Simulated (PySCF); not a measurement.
Species: C5H3Cl.
SMILES: `C#C[C@H]1C=C1Cl`

Method used: MP2 and CCSD/aug-cc-pVDZ in PySCF, restricted Hartree–Fock reference, frozen core, non-relativistic, gas phase, PBE0-D3(BJ)/def2-SVP geometry.

E(HF) = -650.43630 Eh.

Problem. How large is the problem?

Solution. 169 basis functions and 50 electrons; 10 orbitals frozen, which leaves o = 15 correlated occupied and v = 144 virtual orbitals. That is o·v = 2160 singles and o·v(o·v + 1)/2 = 2333880 distinct closed-shell doubles amplitudes before symmetry; the costliest CCSD step grows as o²v⁴ = 9.7 × 10^10.

Problem. What are the MP2 and CCSD correlation energies?

Solution. MP2 -0.8056 Eh and CCSD -0.8398 Eh, which gives totals of -651.24194 and -651.27605 Eh. That is 0.762 eV for each correlated electron at CCSD (2205 kJ/mol in all, 0.129 % of the total energy); MP2 gives 95.9 % of the CCSD value.

Problem. What is the T1 diagnostic?

Solution. 0.0114, below the customary warning level of 0.02. It is the norm of the spatial-orbital singles amplitudes over the root of the number of correlated electrons, so the norm is 0.062.

Problem. How does correlation change the dipole moment?

Solution. HF gives 1.18 D and CCSD (unrelaxed density) 1.03 D, a change of -0.15 D.

No triples correction and no basis-set extrapolation were made.

The job also held the EOM ionisation roots. On one thread of an Arm Neoverse V1, shared host, this took 7.4 min and 3.0 GiB of memory at its peak.
